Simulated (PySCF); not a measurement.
Molecule: `CSC[PH+](C)C`, [C4H12PS]+.

Geometry (Å), atoms numbered from 1 in this order:
```xyz
18

C     3.083    0.178   -0.036
S     1.445   -0.363   -0.578
C     0.528   -0.195    1.017
P    -1.230   -0.054    0.587
C    -1.532    1.470   -0.320
C    -1.761   -1.488   -0.360
H     3.436   -0.471    0.760
H     3.731    0.084   -0.902
H     3.043    1.215    0.284
H     0.858    0.713    1.528
H     0.707   -1.066    1.653
H    -1.943   -0.016    1.769
H    -0.920    1.469   -1.224
H    -2.584    1.531   -0.599
H    -1.272    2.333    0.293
H    -1.598   -2.403    0.210
H    -1.178   -1.533   -1.282
H    -2.820   -1.398   -0.605
```

Total charge +1.

Frames of a GFN2-xTB Langevin trajectory at 600 K; GIAO PBE0/pcSseg-1 shieldings in PySCF, gas phase, non-relativistic; equivalent atoms averaged within each frame.

Scale: ¹³C (186.93 ppm), ¹H (31.72 ppm) vs TMS; ³³S (503.73 ppm) vs CS2; ³¹P (318.38 ppm) vs H3PO4 (reference shieldings calculated alike). The references are static minima.

How do the shifts (ppm) fluctuate along the trajectory?

## Answers


```csv
time (fs),C3,C1,C5/C6,S2,P4,H12,H7/H8/H9,H10/H11,H13/H14/H15/H16/H17/H18
optimised geometry,28.8,23.7,5.0,-51,-22.1,6.00,2.70,3.12,2.21
250,41.4,30.3,7.3,78,-30.5,5.92,3.73,3.64,3.01
425,48.3,12.4,11.1,-117,-12.4,7.69,2.17,4.09,2.25
625,23.6,17.6,10.1,-50,-19.1,6.24,2.63,2.97,2.12
800,25.6,27.3,1.7,-95,-20.4,7.17,3.87,3.39,1.46
1000,38.1,29.9,10.4,-81,-26.8,6.09,2.71,3.38,2.86
mean of frames,35.4,23.5,8.1,-53,-21.8,6.62,3.02,3.49,2.34
standard deviation,10.6,8.1,3.9,77,7.0,0.77,0.74,0.41,0.62
```

5 frames give an uncertainty of the mean of about the standard deviation over 2.2 at best, since frames this close in time may not be independent; classical motion lacks zero-point vibration, and the reference would need the same averaging.

Time and hardware: 6 timed runs behind this (PBE0/pcSseg-1 NMR shielding; inputs of 18 atoms) took 27 to 74 s of wall time each (median 27 s), on one thread of Intel Xeon Platinum 8259CL (where recorded). Some hosts were shared with other jobs, which can slow a run.
